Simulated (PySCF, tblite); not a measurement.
# N2: protonation, part 2 of 2

tblite 0.8.0 and PySCF 2.14.0. Atoms count from 0. The steps go on from the part before.

## 12. Protonation: M06-2X/def2-TZVP

This step combines the energies above: geometries from PBE0-D3(BJ)/def2-SVP, zero-point and thermal terms from PBE0-D3(BJ)/def2-SVP.

Job settings and geometry (Å):

```
{"job": {"kind": "pa", "geom": {"xc": "PBE0", "basis": "def2-SVP", "d3": "d3bj", "grid": 1}, "hess": 1, "level": {"xc": "M06-2X", "basis": "def2-TZVP", "grid": 3}}, "charge": 0, "multiplicity": 1}
N     -0.540531     0.051645    -0.073865
N      0.546044    -0.049107     0.045568
```

Output (the driver's rows laid out field by field):

```text
protonation site by site, M06-2X/def2-TZVP // PBE0-D3(BJ)/def2-SVP

row 1
  formula                 HN2
  charge                  1
  multiplicity            1
  smiles                  N#[NH+]
  kept                    yes
  pieces                  1
  point_group             Cinfv
  atom                    0
  element                 N
  electronic              503.87
  enthalpy                480.48
  free_energy             451.05
  share_gas               1.0
```

It took 8.7 s on 1 thread of Arm Neoverse V1, shared host.

Energy given off on adding a proton (kJ/mol, gas phase, 298 K for the thermal columns):

```csv
site,product,electronic,enthalpy,free energy
N0,N#[NH+],503.9,480.5,451.1
```

## 13. Single point (N₂): wavefunction

Geometry: PBE0-D3(BJ)/def2-SVP.

Job settings and geometry (Å):

```
{"job": {"kind": "sp", "xc": "CCSD(T)", "basis": "aug-cc-pVTZ", "grid": 2}, "charge": 0, "multiplicity": 1}
N     -0.540531     0.051645    -0.073865
N      0.546044    -0.049107     0.045568
```

Method: wavefunction single point, frozen core, gas phase.

Output:

```text
final grid: 21984 points
cycle   1  E = -108.9632692965  dE =  4.954e-02  |g| = 2.976e-01  |ddm| = 2.618e+00
cycle   2  E = -108.9829989024  dE = -1.973e-02  |g| = 9.272e-02  |ddm| = 5.375e-01
cycle   3  E = -108.9845203473  dE = -1.521e-03  |g| = 1.604e-02  |ddm| = 1.282e-01
cycle   4  E = -108.9846199085  dE = -9.956e-05  |g| = 1.964e-03  |ddm| = 3.914e-02
cycle   5  E = -108.9846210265  dE = -1.118e-06  |g| = 1.982e-04  |ddm| = 4.747e-03
cycle   6  E = -108.9846210468  dE = -2.035e-08  |g| = 4.514e-05  |ddm| = 5.066e-04
cycle   7  E = -108.9846210479  dE = -1.143e-09  |g| = 4.652e-06  |ddm| = 1.508e-04
converged SCF energy = -108.9846210479
E(HF, exact integrals) = -108.9846837984
E(MP2) = -109.3641696873
E(CCSD) = -109.3615738022
E(CCSD(T)) = -109.3807437102
T1 diagnostic = 0.0131
```

Run time: 11 s. Hardware: 1 thread of Arm Neoverse V1, shared host; peak memory 0.64 GiB.

## 14. Single point (N2H+): wavefunction

Geometry: PBE0-D3(BJ)/def2-SVP.

Job settings and geometry (Å):

```
{"job": {"kind": "sp", "xc": "CCSD(T)", "basis": "aug-cc-pVTZ", "grid": 2}, "charge": 1, "multiplicity": 1}
N     -0.531116     0.044294    -0.054326
N      0.556266    -0.041938     0.012798
H     -1.570256     0.126559    -0.118288
```

Method: wavefunction single point, frozen core, gas phase.

Output:

```text
final grid: 27360 points
cycle   1  E = -109.0863785273  dE =  6.639e-01  |g| = 5.803e-01  |ddm| = 3.134e+00
cycle   2  E = -109.1611854472  dE = -7.481e-02  |g| = 3.143e-01  |ddm| = 1.179e+00
cycle   3  E = -109.1753408478  dE = -1.416e-02  |g| = 9.439e-02  |ddm| = 4.287e-01
cycle   4  E = -109.1770599222  dE = -1.719e-03  |g| = 3.156e-02  |ddm| = 1.460e-01
cycle   5  E = -109.1772749333  dE = -2.150e-04  |g| = 3.763e-03  |ddm| = 6.289e-02
cycle   6  E = -109.1772824625  dE = -7.529e-06  |g| = 1.218e-03  |ddm| = 1.421e-02
cycle   7  E = -109.1772828854  dE = -4.229e-07  |g| = 2.068e-04  |ddm| = 2.859e-03
cycle   8  E = -109.1772828958  dE = -1.042e-08  |g| = 1.831e-05  |ddm| = 5.097e-04
cycle   9  E = -109.1772828959  dE = -1.009e-10  |g| = 1.820e-06  |ddm| = 5.564e-05
converged SCF energy = -109.1772828959
E(HF, exact integrals) = -109.1773415805
E(MP2) = -109.5577551101
E(CCSD) = -109.5581028212
E(CCSD(T)) = -109.5772074549
T1 diagnostic = 0.0139
```

Run time: 37 s. Hardware: 1 thread of Arm Neoverse V1, shared host; peak memory 1.1 GiB.

## 15. Protonation: CCSD(T)/aug-cc-pVTZ

This step combines the energies above: geometries from PBE0-D3(BJ)/def2-SVP, zero-point and thermal terms from PBE0-D3(BJ)/def2-SVP.

Job settings and geometry (Å):

```
{"job": {"kind": "pa", "geom": {"xc": "PBE0", "basis": "def2-SVP", "d3": "d3bj", "grid": 1}, "hess": 1, "level": {"xc": "CCSD(T)", "basis": "aug-cc-pVTZ"}}, "charge": 0, "multiplicity": 1}
N     -0.540531     0.051645    -0.073865
N      0.546044    -0.049107     0.045568
```

Output (the driver's rows laid out field by field):

```text
protonation site by site, CCSD(T)/aug-cc-pVTZ // PBE0-D3(BJ)/def2-SVP

row 1
  formula                 HN2
  charge                  1
  multiplicity            1
  smiles                  N#[NH+]
  kept                    yes
  pieces                  1
  point_group             Cinfv
  atom                    0
  element                 N
  electronic              515.82
  enthalpy                492.43
  free_energy             463.0
  share_gas               1.0
```

Wall time 48 s (1 thread of Arm Neoverse V1, shared host); peak memory 1.1 GiB.

Energy given off on adding a proton (kJ/mol, gas phase, 298 K for the thermal columns):

```csv
site,product,electronic,enthalpy,free energy
N0,N#[NH+],515.8,492.4,463.0
```

## 16. Single point (N2): wavefunction

Geometry: PBE0-D3(BJ)/def2-SVP.

Job settings and geometry (Å):

```
{"job": {"kind": "sp", "xc": "MP2", "basis": "aug-cc-pVTZ", "grid": 2}, "charge": 0, "multiplicity": 1}
N     -0.540531     0.051645    -0.073865
N      0.546044    -0.049107     0.045568
```

With the program's defaults for keys left out, this is: wavefunction single point, frozen core, gas phase.

Output:

```text
final grid: 21984 points
cycle   1  E = -108.9632692965  dE =  4.954e-02  |g| = 2.976e-01  |ddm| = 2.618e+00
cycle   2  E = -108.9829989024  dE = -1.973e-02  |g| = 9.272e-02  |ddm| = 5.375e-01
cycle   3  E = -108.9845203473  dE = -1.521e-03  |g| = 1.604e-02  |ddm| = 1.282e-01
cycle   4  E = -108.9846199085  dE = -9.956e-05  |g| = 1.964e-03  |ddm| = 3.914e-02
cycle   5  E = -108.9846210265  dE = -1.118e-06  |g| = 1.982e-04  |ddm| = 4.747e-03
cycle   6  E = -108.9846210468  dE = -2.035e-08  |g| = 4.514e-05  |ddm| = 5.066e-04
cycle   7  E = -108.9846210479  dE = -1.143e-09  |g| = 4.652e-06  |ddm| = 1.508e-04
converged SCF energy = -108.9846210479
E(HF, exact integrals) = -108.9846837984
E(MP2) = -109.3641693770
```

Wall time 0.84 s (1 thread of Arm Neoverse V1, shared host).

## 17. Single point (N2H+): wavefunction

Geometry: PBE0-D3(BJ)/def2-SVP.

Job settings and geometry (Å):

```
{"job": {"kind": "sp", "xc": "MP2", "basis": "aug-cc-pVTZ", "grid": 2}, "charge": 1, "multiplicity": 1}
N     -0.531116     0.044294    -0.054326
N      0.556266    -0.041938     0.012798
H     -1.570256     0.126559    -0.118288
```

Level: wavefunction single point, frozen core, gas phase.

Output:

```text
final grid: 27360 points
cycle   1  E = -109.0863785273  dE =  6.639e-01  |g| = 5.803e-01  |ddm| = 3.134e+00
cycle   2  E = -109.1611854472  dE = -7.481e-02  |g| = 3.143e-01  |ddm| = 1.179e+00
cycle   3  E = -109.1753408478  dE = -1.416e-02  |g| = 9.439e-02  |ddm| = 4.287e-01
cycle   4  E = -109.1770599222  dE = -1.719e-03  |g| = 3.156e-02  |ddm| = 1.460e-01
cycle   5  E = -109.1772749333  dE = -2.150e-04  |g| = 3.763e-03  |ddm| = 6.289e-02
cycle   6  E = -109.1772824625  dE = -7.529e-06  |g| = 1.218e-03  |ddm| = 1.421e-02
cycle   7  E = -109.1772828854  dE = -4.229e-07  |g| = 2.068e-04  |ddm| = 2.859e-03
cycle   8  E = -109.1772828958  dE = -1.042e-08  |g| = 1.831e-05  |ddm| = 5.097e-04
cycle   9  E = -109.1772828959  dE = -1.009e-10  |g| = 1.820e-06  |ddm| = 5.564e-05
converged SCF energy = -109.1772828959
E(HF, exact integrals) = -109.1773415805
E(MP2) = -109.5577549269
```

Run time: 2.3 s. Hardware: 1 thread of Arm Neoverse V1, shared host; peak memory 0.51 GiB.

## 18. Protonation: MP2/aug-cc-pVTZ

This step combines the energies above: geometries from PBE0-D3(BJ)/def2-SVP, zero-point and thermal terms from PBE0-D3(BJ)/def2-SVP.

Job settings and geometry (Å):

```
{"job": {"kind": "pa", "geom": {"xc": "PBE0", "basis": "def2-SVP", "d3": "d3bj", "grid": 1}, "hess": 1, "level": {"xc": "MP2", "basis": "aug-cc-pVTZ"}}, "charge": 0, "multiplicity": 1}
N     -0.540531     0.051645    -0.073865
N      0.546044    -0.049107     0.045568
```

Output (the driver's rows laid out field by field):

```text
protonation site by site, MP2/aug-cc-pVTZ // PBE0-D3(BJ)/def2-SVP

row 1
  formula                 HN2
  charge                  1
  multiplicity            1
  smiles                  N#[NH+]
  kept                    yes
  pieces                  1
  point_group             Cinfv
  atom                    0
  element                 N
  electronic              508.26
  enthalpy                484.87
  free_energy             455.44
  share_gas               1.0
```

Wall time 3.2 s (1 thread of Arm Neoverse V1, shared host); peak memory 0.51 GiB.

Energy given off on adding a proton (kJ/mol, gas phase, 298 K for the thermal columns):

```csv
site,product,electronic,enthalpy,free energy
N0,N#[NH+],508.3,484.9,455.4
```

## 19. Single point (N₂): HF/aug-cc-pVTZ

Geometry: PBE0-D3(BJ)/def2-SVP.

Job settings and geometry (Å):

```
{"job": {"kind": "sp", "xc": "HF", "basis": "aug-cc-pVTZ", "grid": 2}, "charge": 0, "multiplicity": 1}
N     -0.540531     0.051645    -0.073865
N      0.546044    -0.049107     0.045568
```

Output:

```text
final grid: 21984 points
cycle   1  E = -108.9632692965  dE =  4.954e-02  |g| = 2.976e-01  |ddm| = 2.618e+00
cycle   2  E = -108.9829989024  dE = -1.973e-02  |g| = 9.272e-02  |ddm| = 5.375e-01
cycle   3  E = -108.9845203473  dE = -1.521e-03  |g| = 1.604e-02  |ddm| = 1.282e-01
cycle   4  E = -108.9846199085  dE = -9.956e-05  |g| = 1.964e-03  |ddm| = 3.914e-02
cycle   5  E = -108.9846210265  dE = -1.118e-06  |g| = 1.982e-04  |ddm| = 4.747e-03
cycle   6  E = -108.9846210468  dE = -2.035e-08  |g| = 4.514e-05  |ddm| = 5.066e-04
cycle   7  E = -108.9846210479  dE = -1.143e-09  |g| = 4.652e-06  |ddm| = 1.508e-04
converged SCF energy = -108.9846210479
```

It took 0.15 s on 1 thread of Arm Neoverse V1, shared host.

## 20. Single point (N₂H+): HF/aug-cc-pVTZ

Geometry: PBE0-D3(BJ)/def2-SVP.

Job settings and geometry (Å):

```
{"job": {"kind": "sp", "xc": "HF", "basis": "aug-cc-pVTZ", "grid": 2}, "charge": 1, "multiplicity": 1}
N     -0.531116     0.044294    -0.054326
N      0.556266    -0.041938     0.012798
H     -1.570256     0.126559    -0.118288
```

Output:

```text
final grid: 27360 points
cycle   1  E = -109.0863785273  dE =  6.639e-01  |g| = 5.803e-01  |ddm| = 3.134e+00
cycle   2  E = -109.1611854472  dE = -7.481e-02  |g| = 3.143e-01  |ddm| = 1.179e+00
cycle   3  E = -109.1753408478  dE = -1.416e-02  |g| = 9.439e-02  |ddm| = 4.287e-01
cycle   4  E = -109.1770599222  dE = -1.719e-03  |g| = 3.156e-02  |ddm| = 1.460e-01
cycle   5  E = -109.1772749333  dE = -2.150e-04  |g| = 3.763e-03  |ddm| = 6.289e-02
cycle   6  E = -109.1772824625  dE = -7.529e-06  |g| = 1.218e-03  |ddm| = 1.421e-02
cycle   7  E = -109.1772828854  dE = -4.229e-07  |g| = 2.068e-04  |ddm| = 2.859e-03
cycle   8  E = -109.1772828958  dE = -1.042e-08  |g| = 1.831e-05  |ddm| = 5.097e-04
cycle   9  E = -109.1772828959  dE = -1.009e-10  |g| = 1.820e-06  |ddm| = 5.564e-05
converged SCF energy = -109.1772828959
```

Run time: 0.25 s. Hardware: 1 thread of Arm Neoverse V1, shared host.

## 21. Protonation: HF/aug-cc-pVTZ

This step combines the energies above: geometries from PBE0-D3(BJ)/def2-SVP, zero-point and thermal terms from PBE0-D3(BJ)/def2-SVP.

Job settings and geometry (Å):

```
{"job": {"kind": "pa", "geom": {"xc": "PBE0", "basis": "def2-SVP", "d3": "d3bj", "grid": 1}, "hess": 1, "level": {"xc": "HF", "basis": "aug-cc-pVTZ"}}, "charge": 0, "multiplicity": 1}
N     -0.540531     0.051645    -0.073865
N      0.546044    -0.049107     0.045568
```

Output (the driver's rows laid out field by field):

```text
protonation site by site, HF/aug-cc-pVTZ // PBE0-D3(BJ)/def2-SVP

row 1
  formula                 HN2
  charge                  1
  multiplicity            1
  smiles                  N#[NH+]
  kept                    yes
  pieces                  1
  point_group             Cinfv
  atom                    0
  element                 N
  electronic              505.83
  enthalpy                482.45
  free_energy             453.01
  share_gas               1.0
```

Run time: 0.47 s. Hardware: 1 thread of Arm Neoverse V1, shared host.

Energy given off on adding a proton (kJ/mol, gas phase, 298 K for the thermal columns):

```csv
site,product,electronic,enthalpy,free energy
N0,N#[NH+],505.8,482.4,453.0
```

## 22. Summary of results

The summary covers parts 1 to 2.

| quantity | value |
| --- | --- |
| highest mode | 2438 cm⁻¹, infrared intensity under 0.5 km/mol |
| zero-point energy (GFN2-xTB) | 3.5 kcal/mol |
| point group | Dinfh |
| rotational constants (main isotopes) | 59.90, 59.90 GHz |
| surface potential, least and greatest | -0.38 V and 0.44 V |
| proton affinity (−ΔH), N0 (M06-2X/def2-TZVP) | 480.5 kJ/mol |
| proton affinity (−ΔH), N0 (CCSD(T)/aug-cc-pVTZ) | 492.4 kJ/mol |
| proton affinity (−ΔH), N0 (MP2/aug-cc-pVTZ) | 484.9 kJ/mol |
| proton affinity (−ΔH), N0 (HF/aug-cc-pVTZ) | 482.4 kJ/mol |

What this shows: The one mode is real. Unscaled tight-binding wavenumbers are off by several per cent, some by more. Its intensities can rank the bands wrongly. With PBE0/def2-SVP, its start was all but relaxed already: 1 step gained 0.3 meV. The proton affinity (−ΔH) at N0 is 480.5 kJ/mol at M06-2X/def2-TZVP; zero-point and thermal terms move it by -23.4 kJ/mol from the electronic value.
